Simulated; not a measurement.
System: C$_{4}$H$_{5}$, net charge 0, doublet state. SMILES: [CH]=CC=C
Geometry from a B3LYP-D3(BJ)/def2-TZVP optimisation:
```xyz
9

C      0.6172     1.8150    -0.0118
C      0.6302     0.5024    -0.0026
C     -0.5602    -0.3480     0.0017
C     -0.5154    -1.6802     0.0110
H     -0.1084     2.6133    -0.0183
H      1.5870    -0.0195     0.0023
H     -1.5187     0.1605    -0.0032
H      0.4276    -2.2140     0.0160
H     -1.4181    -2.2759     0.0139
```
Charge 0, spin multiplicity 2.

Wanted: enthalpy of formation at 298 K, in kcal/mol. Set-up: LANL2DZ all-electron up to Ne; no dispersion term unless named; non-relativistic; open shells spin-unrestricted; no spin-orbit coupling. First-principles rows: single points at B3LYP-D3(BJ) geometries, with unscaled harmonic terms from B3LYP/6-31G* at its own minima, enthalpies of formation by atomisation with measured atoms.

| species | coefficient | E at B3LYP/LANL2DZ, Eh | E at wB97X-V/def2-TZVPD, Eh | H(298 K) - E, kcal/mol |
|---|---|---|---|---|
| [CH]=CC=C | +1 | -155.28090 | -155.30606 | 48.51 |
| C atom | -4 | -37.85342 | -37.84665 | - |
| H atom | -5 | -0.49891 | -0.50049 | - |

The atoms take no thermal term, since their enthalpies of formation at 0 K are used: the result is the sum of coefficient times E, plus the molecule's thermal term, plus number times (enthalpy of formation minus H(298) - H(0)) over the atoms. Measured values of the atoms (G2/97 table in ASE), kcal/mol:

```
atom  number  enthalpy of formation of the gas at 0 K  H(298) - H(0) of the element's standard state
----  ------  ---------------------------------------  ---------------------------------------------
C          4                                   169.98                                           0.25
H          5                                    51.63                                           1.01
```

 1 Eh = 627.5095 kcal/mol.

Question: Work the quantity out at each level.

Answer: 
- B3LYP/LANL2DZ: the sum of coefficient times E is -1.37267 Eh, or -861.36 kcal/mol; the thermal terms add 48.51; the atoms' measured terms add 932.02. Result: 119.2 kcal/mol.
- wB97X-V/def2-TZVPD: the sum of coefficient times E is -1.41701 Eh, or -889.19 kcal/mol; the thermal terms add 48.51; the atoms' measured terms add 932.02. Result: 91.3 kcal/mol.
